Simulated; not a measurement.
Work function of relaxed, unreconstructed slabs of hcp Zn (eV), each level at its own lattice constant:

```
face     atoms in the slab   LDA   PBE  PBEsol
-------  -----------------  ----  ----  ------
(0001)                   6  4.45  4.10       ?
(10-10)                 12  4.52  4.17    4.30
(11-20)                 20  4.35  4.08    4.13
```

Problem. Estimate the withheld value from the difference of PBEsol and PBE on the other faces.

Solution. Differences: (10-10) 0.13, (11-20) 0.05; mean 0.09. For the (0001) face: 4.10 + (0.09) = 4.19 eV. The run gives 4.23 eV.

The program's density-functional and Hartree–Fock values are scalar-relativistic unless marked +SOC, with PAW data made under PBE.

The program is a quantum-chemistry and plane-wave code.
